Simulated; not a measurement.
Isolated molecules relaxed with PBE0-D4/def2-TZVP; ΔE leaves out vibrations. CCSD(T)/CBS adds triple-zeta CCSD(T) − MP2 to the extrapolated MP2 energy (def2 sets, frozen cores). This one scheme is used for every species. DFT in def2-TZVPP. One conformer a species, not always the lowest.

Consider the substitution at a C–O bond: `C=C(Cl)OCC` + CH₃OH → `C=C(Cl)OC` + ethanol.

```csv
level,ΔE (kcal/mol)
PBE,-0.1
SCS-MP2/def2-TZVPP,0.4
```

(1) What does CCSD(T)/CBS give? (An estimate is asked.)

Largest T1 diagnostic among the species: 0.011.

## Answers

(1) The program gave: +0.5 kcal/mol. The listed levels differ from it by -0.6, -0.1 kcal/mol.

CCSD(T)/CBS has its own doubt, a few kJ/mol and more with outer-core shells, so smaller differences from it don't rank the levels.

Wall-clock times of runs on species here: PBE0-D4/def2-TZVP vibrational analysis (2 runs), 29 to 63 s each. They ran on 2 threads (processor not recorded). Development build of the program.
